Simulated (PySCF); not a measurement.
**PH3S (SMILES [PH3]=S): CCSDTQ/STO-6G**

Aim: the energy change on altering one bond length of PH3S at CCSDTQ/STO-6G, from 2 runs. 

Program for the calculation: PySCF 2.14.0.

## 1. Starting point

PH3S: 5 atoms, total charge 0, spin state singlet. SMILES: `[PH3]=S`. The coordinates come from a GFN2-xTB relaxation.

Bond lengths: P1–S2 1.914 Å, P1–H3 1.394 Å, P1–H4 1.394 Å, P1–H5 1.394 Å. Angles: S2–P1–H3 118.2°, S2–P1–H4 118.2°, S2–P1–H5 118.2°, H3–P1–H4 99.6°, H3–P1–H5 99.4°, H4–P1–H5 99.4°.

## 2. The energy at CCSDTQ/STO-6G

input.xyz reads:

```xyz
5

P      0.007920    -0.006600     0.007660
S      1.261690    -0.941140     1.111260
H     -1.166840     0.461930     0.594540
H     -0.532470    -0.676580    -1.089190
H      0.429710     1.162380    -0.624270
```

input.py reads:

```python
from pyscf import gto, scf, cc

system = gto.M(
    atom='input.xyz',
    verbose=3,
    max_memory=1860,
    spin=0,
    basis='sto-6g',
)

mf = scf.RHF(system)
mf.conv_tol = 1e-10
mf.kernel()
if not mf.converged:
    mf = mf.newton().run(mf.mo_coeff, mf.mo_occ)

mycc = cc.CCSDTQ(mf, frozen=10)
mycc.kernel()
e_final = mycc.e_tot
print('Final energy', e_final)
```

Run with:

```
$ OMP_NUM_THREADS=1 python input.py
```

Standard output:

```text
converged SCF energy = -737.357733220814
_make_eris_incore_RCCSDTQ
RCCSDTQ converged
E(RCCSDTQ) = -737.4450782222254   E_corr = -0.08734500141177673
E_corr(same-spin) = -0.0081726587904095
E_corr(oppo-spin) = -0.0791723426213672
Final energy -737.4450782222254
```

It took 4.8 s on 1 thread of Arm Neoverse V2, shared host; peak memory 0.12 GiB.

## 3. The distorted shape at the same level

calc.py reads:

```python
from pyscf import gto, scf, cc

molecule = gto.M(
    atom='''
P   -0.498225  -1.409367   0.765971
S    0.755545  -2.343907   1.869571
H   -1.672985  -0.940837   1.352851
H   -1.038615  -2.079347  -0.330879
H    0.429710   1.162380  -0.624270
''',
    verbose=3,
    basis='sto-6g',
    max_memory=1860,
    spin=0,
)

mf = scf.RHF(molecule)
mf.conv_tol = 1e-10
mf.kernel()
if not mf.converged:
    mf = mf.newton().run(mf.mo_coeff, mf.mo_occ)

mycc = cc.CCSDTQ(mf, frozen=10)
mycc.kernel()
e_tot = mycc.e_tot
print('E = %.10f Eh' % e_tot)
```

Run with:

```
$ OMP_NUM_THREADS=1 python calc.py
```

Standard output:

```text
converged SCF energy = -737.094181638749
_make_eris_incore_RCCSDTQ
RCCSDTQ converged
E(RCCSDTQ) = -737.3556519124749   E_corr = -0.2614702737257431
E_corr(same-spin) = -0.0113789082378519
E_corr(oppo-spin) = -0.250091365487891
E = -737.3556519125 Eh
```

Wall time 6.6 s (1 thread of Arm Neoverse V2, shared host); peak memory 0.12 GiB.

## 4. What came out

At CCSDTQ/STO-6G, 10 core orbitals frozen:

| quantity | value |
| --- | --- |
| first shape: total energy | -737.44508 Eh |
| first shape: dipole moment (Hartree–Fock density) | 4.41 D |
| first shape: HOMO energy (Hartree–Fock orbitals) | -4.65 eV |
| first shape: LUMO energy (Hartree–Fock orbitals) | 11.78 eV |
| first shape: HOMO–LUMO gap (Hartree–Fock orbitals) | 16.43 eV |
| first shape: correlation energy (10 core orbitals frozen) | -87.3 mEh |
| first shape: T1 diagnostic | 0.014 |
| distorted shape: total energy | -737.35565 Eh |
| distorted shape: dipole moment (Hartree–Fock density) | 2.67 D |
| distorted shape: HOMO energy (Hartree–Fock orbitals) | -3.48 eV |
| distorted shape: LUMO energy (Hartree–Fock orbitals) | 1.61 eV |
| distorted shape: HOMO–LUMO gap (Hartree–Fock orbitals) | 5.09 eV |
| distorted shape: correlation energy (10 core orbitals frozen) | -261.5 mEh |
| distorted shape: T1 diagnostic | 0.046 |
| energy change with the P1–H5 bond stretched from 1.394 to 3.067 Å | 2.433 eV |

**Reading.** With the P1–H5 bond stretched from 1.394 to 3.067 Å the energy rises by 2.43 eV (235 kJ/mol). The first shape isn't relaxed at this level, so the change isn't measured from a minimum. The minimal basis adds a large error of its own. Mulliken charges (first shape) of the mean-field density run from -0.38 on S2 to +0.59 on P1. The T1 diagnostic (distorted shape) of 0.046 is above the customary mark for such species, so a single reference may not serve. Mulliken charges (distorted shape) of the mean-field density run from -0.16 on H5 to +0.43 on P1.
